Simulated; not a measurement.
## Insertion of a divalent centre (a silylene, a carbene or their kin)

Start structure (CH₇NSi, singlet), relaxed at PBE0-D4/def2-TZVP:

| atom | x (Å) | y (Å) | z (Å) |
| --- | --- | --- | --- |
| Si1 | -1.3334 | -1.1780 | -0.3157 |
| H2 | 0.7627 | -0.7861 | 1.0115 |
| N3 | 0.4055 | -0.2999 | 0.1952 |
| C4 | 0.2574 | 1.1322 | 0.4802 |
| H5 | -1.2298 | -0.4848 | -1.6756 |
| H6 | -0.5333 | -2.3983 | -0.7751 |
| H7 | 1.0705 | -0.4504 | -0.5553 |
| H8 | -0.1018 | 1.6270 | -0.4214 |
| H9 | 1.1983 | 1.5860 | 0.7979 |
| H10 | -0.4963 | 1.2526 | 1.2582 |

The step: CH₅N ([CH3][NH2]) + SiH₂ → CH₇NSi ([CH3][NH][SiH3]); bonds formed: Si1–H2; dative contacts that become bonds: Si1–N3; bonds broken: H2–N3. Computed with an electronic-structure code (basis: def2-TZVPP and def2-QZVPP); correlated methods freeze the cores. Extrapolation: Hartree–Fock as exp(−7.88 √X), correlation as X^−2.97. Energies below are by CCSD(T) at an estimated basis limit (MP2 extrapolated from triple and quadruple zeta, plus CCSD(T) − MP2 in triple zeta).

What are the electronic barrier and the energy of the step, from the start structure to the end structure? (Judge from chemistry; the value comes from the calculation.)

The calculation gives: Barrier 38.54 kcal/mol; step energy -32.94 kcal/mol (downhill); reverse barrier, their difference, 71.47 kcal/mol. Barrier and step energy count from the start structure, the reverse barrier from the end structure.

The saddle point: One imaginary mode of 1574i cm⁻¹.
```json
{"pair": "Si1–H2", "start (Å)": "2.51", "saddle (Å)": "1.61", "end (Å)": "1.49"}
{"pair": "Si1–N3", "start (Å)": "2.01", "saddle (Å)": "1.88", "end (Å)": "1.72"}
{"pair": "H2–N3", "start (Å)": "1.02", "saddle (Å)": "1.38", "end (Å)": "2.60"}
```

Zero-point energy (harmonic, PBE0-D4): ZPE is 52.06 kcal/mol at the start and 47.70 kcal/mol at the saddle, so the barrier goes from 38.54 to 34.18 kcal/mol.

First-order rate constant out of the start structure at 698 K by transition-state theory, with harmonic vibrational free energies alone and no tunnelling: ΔA‡ = 34.91 kcal/mol, so k = (kB T/h) exp(−ΔA‡/kB T) ≈ 10^2 s⁻¹ (an order of magnitude at best: rotation, the number of equivalent paths and anharmonicity are left out).

T1 diagnostic: at most 0.013. The restricted Hartree–Fock reference is unstable towards an unrestricted one at one or more of these structures.

Losses and insertions of silylenes and their heavier kin drive the gas-phase chemistry of silicon and germanium vapour deposition.

Labels in which every atom is bracketed show which atoms are joined, not bond orders.

For scale, one of the runs: CCSD(T)/def2-TZVPP, 202 basis functions, launched by `dft run in.yaml --threads 2 --pin off --events-out ev --progress --plain --max-ram 4352MiB`. The run took 39 s on 2 CPU threads of an Arm Neoverse V2 (shared host), with 2.5 GiB of host memory at its peak.
